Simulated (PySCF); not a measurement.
Predicted microwave data (PBE0-D3(BJ)/def2-TZVP geometry optimisation, gas phase in PySCF) for one isomer of C5H8:

| Item | Value |
| --- | --- |
| Rotational constants | A = 23766, B = 2247, C = 2134 MHz |
| Dipole components | \|μa\| = 0.90 D, \|μb\| = 0.09 D, \|μc\| = 0.00 D |
| Inertial defect | -9.33 u·Å² |
| κ | -0.99 |

Task: Which candidate fits, each taken in the one conformer that was computed?
A. `[CH:1]#[C:2][CH2:3][CH2:4][CH3:5]` with C2–C3–C4–C5 -179° (1-pentyne)
B. `[CH2:1]=[CH:2]/[CH:3]=[CH:4]\[CH3:5]` with C1–C2–C3–C4 180°
C. `[CH:1]1=[CH:2][CH2:3][CH2:4][CH2:5]1` with C1–C2–C3–C4 -13°, C2–C3–C4–C5 21°, C3–C4–C5–C1 -21°, C2–C1–C5–C4 13° (cyclopentene)
D. 3-methylbut-1-yne (`C(#C)C(C)C`)

Result: A. It is C#CCCC, a near-prolate asymmetric top. The candidates at the same level (rigid rotor, commonest isotopes):

| SMILES | A (MHz) | B (MHz) | C (MHz) | μa (D) | μb (D) | μc (D) | Δ (u·Å²) | point group | rotor |
| --- | --- | --- | --- | --- | --- | --- | --- | --- | --- |
| C#CCCC | 23766 | 2247 | 2134 | 0.90 | 0.09 | 0.00 | -9.33 | near Cs | near-prolate asymmetric top |
| C=C/C=C\C | 15995 | 2677 | 2326 | 0.57 | 0.17 | 0.02 | -3.10 | near Cs | near-prolate asymmetric top |
| C#CC(C)C | 8046 | 3862 | 2859 | 0.78 | 0.00 | 0.12 | -16.92 | Cs | asymmetric top |
| C1=CCCC1 | 7391 | 7311 | 3991 | 0.00 | 0.21 | 0.09 | -10.88 | Cs | near-oblate asymmetric top |

`C=C/C=C\C` has A 33 % too low; `C1=CCCC1` has B 225 % too high; `C#CC(C)C` has B 72 % too high. No structure here is proved a minimum.

Cost: 4 timed runs behind this (PBE0-D3(BJ)/def2-TZVP geometry optimisation; inputs of 13 atoms) took 29 s to 4.8 min of wall time each, on 1 to 2 threads of various Arm Neoverse and Intel Xeon processors. The hosts were shared with other jobs.
